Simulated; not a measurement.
One change: `COC(C)(F)Cl` becomes `C#CC(C)(F)Cl`.

PBE0-D4/def2-TZVP geometries, multiplicity 1. Each molecule was computed in one conformer, which needn't be the lowest.

```json
{"property": "size of the dipole moment (B3LYP/def2-TZVPP) / D", "`COC(C)(F)Cl`": "3.02"}
{"property": "HOMO–LUMO gap (B3LYP/def2-TZVPP) / eV", "`COC(C)(F)Cl`": "8.82"}
{"property": "HOMO–LUMO gap (ωB97M-V/def2-TZVPP) / eV", "`COC(C)(F)Cl`": "13.60"}
{"property": "size of the dipole moment (PBE/def2-TZVPP) / D", "`COC(C)(F)Cl`": "2.90"}
{"property": "HOMO energy (PBE0/def2-TZVPP) / eV", "`COC(C)(F)Cl`": "-8.62"}
{"property": "HOMO–LUMO gap (PBE/def2-TZVPP) / eV", "`COC(C)(F)Cl`": "6.58"}
```

Task: What does the change do to each property? (Best estimate.)

Result: Computed: 
```
                                        property  `C#CC(C)(F)Cl`  shift
size of the dipole moment (B3LYP/def2-TZVPP) / D            2.24  -0.78
           HOMO–LUMO gap (B3LYP/def2-TZVPP) / eV            7.48  -1.34
         HOMO–LUMO gap (ωB97M-V/def2-TZVPP) / eV           12.41  -1.19
  size of the dipole moment (PBE/def2-TZVPP) / D            2.13  -0.77
              HOMO energy (PBE0/def2-TZVPP) / eV           -8.43   0.19
             HOMO–LUMO gap (PBE/def2-TZVPP) / eV            5.64  -0.94
```

With PBE0 the HOMO rises by 0.19 eV and the LUMO falls by 1.20 eV, so the gap narrows by about 1.39 eV. PBE moves the HOMO by -0.13 eV and ωB97M-V by 0.34 eV. Dipoles are sizes alone; their direction can turn.

B3LYP here is the variant with VWN-RPA as its local correlation; programs differ in this.

Positive LUMOs are unbound, so they and the gaps depend on the basis.

Wall times of runs on species here (10 to 12 atoms): PBE0-D4/def2-TZVPP single point (2 runs), 2.9 to 17 s each; B97M-V/def2-TZVPP single point, 20 s; wB97M-V/def2-TZVPP single point (2 runs), 11 to 34 s each; PBE0-D4/def2-TZVP relaxation (2 runs), 34 to 70 s each; PBE0-D4/def2-TZVP vibrational analysis, 8.4 min. They ran on 4 threads of Arm Neoverse V1 or Intel Xeon at 2.5 GHz. The hosts were shared with other jobs. The program was a development build.
